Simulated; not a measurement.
# triplet AlH2F at 6 levels

Aim: a comparison of 6 runs (U-r2SCAN/STO-3G, U-revPBE/STO-3G, USVWN5/STO-3G, UCCSDT/STO-3G, UCCSDTQ/STO-3G, UCCSD(T)/STO-3G) of triplet AlH2F. 

Program for the calculation: unnamed code.

52 further runs of the same task are left out: 52 set aside as unsound or not needed.

## Step 1: The molecule

AlH2F: 4 atoms, total charge 0, spin state triplet. As SMILES of the parent species, `[H][Al]([H])[F]`. The shape comes from GFN2-xTB, which is rough for such elements, and wasn't checked as a minimum. That shape belongs to the parent species and isn't relaxed for this state.

Bond lengths: Al1–F4 1.642 Å, Al1–H2 1.528 Å, Al1–H3 1.528 Å. Angles: H2–Al1–F4 119.2°, H3–Al1–F4 119.2°, H2–Al1–H3 121.7°.

## Step 2: The energy at U-r2SCAN/STO-3G (run 1)

File molecule.yaml:

```yaml
basis:
  gaussian: {orbitals: STO-3G}
crystal:
  periodic: [false, false, false]
  atoms:
    - {symbol: Al, position_ang: [0.019600, 0.032680, 0.000940]}
    - {symbol: H, position_ang: [1.546910, -0.017870, 0.014080]}
    - {symbol: H, position_ang: [-0.738990, 1.358820, -0.019420]}
    - {symbol: F, position_ang: [-0.827520, -1.373630, 0.004400]}
magnetization: {spin_polarized: true, initial_magnetization: 2}
hamiltonian: {xc: r2scan}
accuracy: high
```

Started as:

```bash
$ dft run molecule.yaml --threads 1 --pin off --max-ram 2610MiB --events-out events.jsonl --progress --plain --runs-dir runs
```

Log:

```text
Warning: RAYON_NUM_THREADS=1 ignored (pool sized by the plan → 1); use --threads N
Functional definition: r2SCAN
  name "r2SCAN"
  parameter k0 = 0.174
  parameter k1 = 0.065
  parameter a1 = 4.9479
  exchange = r2scan_x(k0 = k0, k1 = k1, a1 = a1)
  correlation = r2scan_c
267 factors; integrals over basis functions are off by at most 2.8e-8 eV
mean field evaluation 1: about -9217.4574 eV, gradient 1.2e1 eV
mean field evaluation 2: about -9213.5688 eV, gradient 1.9e1 eV
mean field evaluation 4: about -9219.0234 eV, gradient 6.0e-1 eV
mean field evaluation 8: about -9219.0318 eV, gradient 7.2e-2 eV
mean field evaluation 16: about -9218.9964 eV, gradient 6.1e-5 eV
mean field evaluation 32: about -9217.3199 eV, gradient 1.8e0 eV
mean field -9218.99635678 eV, -338.7918672514 hartree, gradient 8.8e-8 eV, S^2 2.001454; 3 other end points of the search recorded, 0 dependent functions left out
reference -9218.99635749 eV, -338.7918672775 hartree; 13, 11 occupied and 3, 5 virtual orbitals, 267 factors
Total energy: -9218.99635749 eV, -338.7918672775 hartree
```

Wall time 4.5 s (1 thread of Arm Neoverse V1, shared host); peak memory 0.2 GiB.

## Step 3: The energy at U-revPBE/STO-3G (run 2)

File job.yaml:

```yaml
crystal:
  periodic: [false, false, false]
  atoms:
    - symbol: Al
      position_ang: [0.019600, 0.032680, 0.000940]
    - symbol: H
      position_ang: [1.546910, -0.017870, 0.014080]
    - symbol: H
      position_ang: [-0.738990, 1.358820, -0.019420]
    - symbol: F
      position_ang: [-0.827520, -1.373630, 0.004400]
basis:
  gaussian:
    orbitals: STO-3G
magnetization:
  spin_polarized: true
  initial_magnetization: 2
hamiltonian:
  xc: {name: revPBE}
accuracy: high
```

Started as:

```bash
$ dft run job.yaml --threads 1 --pin off --max-ram 2610MiB --events-out events.jsonl --progress --plain --runs-dir runs
```

Log:

```text
Warning: RAYON_NUM_THREADS=1 ignored (pool sized by the plan → 1); use --threads N
Functional definition: revPBE
  name "revPBE"
  parameter kappa = 1.245
  parameter beta = 0.06672455060314922
  exchange = pbe_x(kappa = kappa, mu = beta*pi^2/3)
  correlation = pbe_c(beta = beta)
267 factors; integrals over basis functions are off by at most 2.8e-8 eV
mean field evaluation 1: about -9215.8571 eV, gradient 1.4e1 eV
mean field evaluation 2: about -9211.0679 eV, gradient 2.2e1 eV
mean field evaluation 4: about -9218.2931 eV, gradient 3.0e0 eV
mean field evaluation 8: about -9218.3454 eV, gradient 2.2e-1 eV
mean field evaluation 16: about -9218.3459 eV, gradient 2.6e-6 eV
mean field -9218.34591199 eV, -338.7679638465 hartree, gradient 8.0e-8 eV, S^2 2.000675; 1 other end points of the search recorded, 0 dependent functions left out
reference -9218.34591400 eV, -338.7679639204 hartree; 13, 11 occupied and 3, 5 virtual orbitals, 267 factors
Total energy: -9218.34591400 eV, -338.7679639204 hartree
```

Wall time 1.5 s (1 thread of Arm Neoverse V1, shared host); peak memory 0.12 GiB.

Runs 3 to 5 aren't shown in full; the table further down has their settings and results.

## Step 4: A single-point energy at UCCSD(T)/STO-3G (run 6)

File in.yaml:

```yaml
crystal:
  periodic: [false, false, false]
  atoms:
    - symbol: Al
      position_ang: [0.019600, 0.032680, 0.000940]
    - symbol: H
      position_ang: [1.546910, -0.017870, 0.014080]
    - symbol: H
      position_ang: [-0.738990, 1.358820, -0.019420]
    - symbol: F
      position_ang: [-0.827520, -1.373630, 0.004400]
basis:
  gaussian:
    orbitals: STO-3G
magnetization:
  spin_polarized: true
  initial_magnetization: 2
correlation:
  method: ccsd_t
  frozen_orbitals: {Al: 5, F: 1, H: 0}
accuracy: high
scf:
  omitted_lower_state_checks: [cluster_reference, increment]
```

Started as:

```bash
$ dft run in.yaml --threads 1 --pin off --max-ram 2610MiB --events-out events.jsonl --progress --plain --runs-dir runs
```

Log, shortened:

```text
Warning: RAYON_NUM_THREADS=1 ignored (pool sized by the plan → 1); use --threads N
Functional definition: HF
  name "HF"
[...]
267 factors; integrals over basis functions are off by at most 2.8e-8 eV
[...]
mean field -9195.98229643 eV, -337.9461161330 hartree, gradient 1.9e-8 eV, S^2 2.016977; 10 other end points of the search recorded, 0 dependent functions left out
6 core orbitals not correlated: weight in the atoms' cores, before any rotation towards them, 0.999 or more for the frozen orbitals, at most 0.000 for the correlated occupied ones
reference -9195.98229643 eV, -337.9461161330 hartree; 7, 5 occupied and 3, 5 virtual orbitals, 267 factors
second order -0.81276826 eV of doubles, -0.00000000 eV of singles
cycle   1  -1.09060841 eV  change   -2.8e-1 eV  update   5.9e-2
[...]
cycle  38  -1.50767285 eV  change   4.6e-10 eV  update   1.3e-9
perturbative correction -0.04539215 eV, -0.0016681308 hartree
Total energy: -9197.53536143 eV, -338.0031902191 hartree
Checks for a lower state left out: cluster_reference, increment
```

It took 0.34 s on 1 thread of Arm Neoverse V1, shared host.

## Step 5: The series

| run | level | frozen core orbitals | energy (Eh) | ⟨S²⟩ | wall time |
| --- | --- | --- | --- | --- | --- |
| 1 | U-r2SCAN/STO-3G | – | -338.791867 | 2.001 | 4.5 s |
| 2 | U-revPBE/STO-3G | – | -338.767964 | 2.001 | 1.5 s |
| 3 | USVWN5/STO-3G | – | -337.090729 | 2.000 | 0.83 s |
| 4 | UCCSDT/STO-3G | 6 | -338.004966 | 2.017 | 0.66 s |
| 5 | UCCSDTQ/STO-3G | 6 | -338.005057 | 2.017 | 23 s |
| 6 | UCCSD(T)/STO-3G | 6 | -338.003190 | 2.017 | 0.34 s |

## Step 6: Results

| quantity | value |
| --- | --- |
| run 6: total energy | -338.00319 Eh |
| run 6: correlation energy (6 core orbitals frozen) | -57.1 mEh |
| run 6: (T) correction | -1.67 mEh |
| run 6: ⟨S²⟩ of the reference determinant | 2.017 |
| run 6: T1 diagnostic | 0.059 |

**Reading.** Totals of different functionals can't be ranked against each other. In runs 1, 2, 3, 4, 5, 6 the basis is minimal, so the values are rough. All runs together took 30 s, the longest 23 s.
